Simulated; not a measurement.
## Rock-salt MgSe

Computed with PBE-D3(BJ) (PAW).

Settings: plane-wave cutoff 500 eV, 12×12×12 k mesh, Fermi–Dirac smearing 0.05 eV, scalar-relativistic PAW data made under PBE.

Cell (relaxed at this level):

```yaml
crystal:
  lattice:
    - [0.00000, 2.71213, 2.71213]
    - [2.71213, 0.00000, 2.71213]
    - [2.71213, 2.71213, 0.00000]
  atoms:
    - { symbol: Mg, position: [0.00000, 0.00000, 0.00000] }
    - { symbol: Se, position: [0.50000, 0.50000, 0.50000] }
```

```
Quantity                        Value
--------  ---------------------------
band gap  1.85 eV (on the SCF k mesh)
```

Spin–orbit coupling is not included.

It cost around 8 core-seconds (rough) of CPU time.
